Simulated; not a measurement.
# One elementary step

Start structure (SiNH9O, closed shell), relaxed at PBE0-D4/def2-TZVP:

Si1  (-1.299, -0.032, -1.714)
H2  (0.084, -0.471, -1.394)
H3  (-1.509, -0.318, -3.165)
H4  (-2.298, -0.827, -0.961)
H5  (-1.467, 1.424, -1.511)
H6  (0.058, 0.280, 1.272)
O7  (-0.877, 0.538, 1.133)
H8  (2.064, -0.362, 0.253)
N9  (1.906, -0.098, 1.219)
H10  (-1.396, -0.058, 1.676)
H11  (2.302, -0.825, 1.802)
H12  (2.431, 0.750, 1.391)
(Å)

The step: SiH₄ + H₂O + NH₃ → SiH₄O ([OH][SiH3]) + NH₃ + H₂; bonds formed: Si1–O7, H2–H8, H6–N9; bonds broken: Si1–H2, H6–O7, H8–N9. Computed with an electronic-structure code (basis: def2-TZVPP and def2-QZVPP); correlated methods freeze the cores. Extrapolation: Hartree–Fock as exp(−7.88 √X), correlation as X^−2.97. Energies below are by CCSD(T) at an estimated basis limit (MP2 extrapolated from triple and quadruple zeta, plus CCSD(T) − MP2 in triple zeta).

(1) What are the electronic barrier and the energy of the step, from the start structure to the end structure? (Judge from chemistry; the value comes from the calculation.)

T1 diagnostic: at most 0.011.

Results:

(1) Computed: Barrier 30.68 kcal/mol; step energy -9.52 kcal/mol (downhill); reverse barrier, their difference, 40.21 kcal/mol. Barrier and step energy count from the start structure, the reverse barrier from the end structure.

The saddle point: One imaginary mode of 351i cm⁻¹.
| pair | start (Å) | saddle (Å) | end (Å) |
| --- | --- | --- | --- |
| Si1–O7 | 2.93 | 1.80 | 1.66 |
| H2–H8 | 2.58 | 1.49 | 0.75 |
| H6–N9 | 1.89 | 1.14 | 1.01 |
| Si1–H2 | 1.49 | 1.63 | 4.03 |
| H6–O7 | 0.98 | 1.38 | 2.30 |
| H8–N9 | 1.01 | 1.06 | 2.72 |

Zero-point energy (harmonic, PBE0-D4): ZPE is 58.29 kcal/mol at the start and 58.08 kcal/mol at the saddle, so the barrier goes from 30.68 to 30.47 kcal/mol.

Labels in which every atom is bracketed show which atoms are joined, not bond orders.

For scale, one of the runs: CCSD(T)/def2-TZVPP, 230 basis functions, launched by `dft run in.yaml --threads 4 --pin off --events-out ev --progress --plain --max-ram 9574MiB`. The run took 17 s on 4 CPU threads of an AMD EPYC 9R45 (shared host), with 4 GiB of host memory at its peak.
